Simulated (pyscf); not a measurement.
Structures and frequencies: ωB97X-D3(BJ)/def2-SVP in PySCF.

**Question.** How much does it cost (ΔH, 298 K, ωB97M-D3(BJ)/def2-TZVP) to split `[CH3][CH]=[C]=[NH]` at its H–N bond into H₃C–CH•–C≡N + H•?

**Answer.** H–N to H₃C–CH•–C≡N + H•: 66.5 kcal/mol. The 7 functionals that were run give +63.5 (r²SCAN) to +67.0 kcal/mol (M06-2X). The radicals are drawn with the spin at the cut bond; how far it spreads was not checked. H₃C–CH=C=NH lies 25.7 kcal/mol over its isomer H₃C–CH₂–C≡N, and others may lie lower still (electronic energy, ωB97M-D3(BJ)). Other isomers of H₃C–CH•–C≡N were not searched in full and may lie lower.
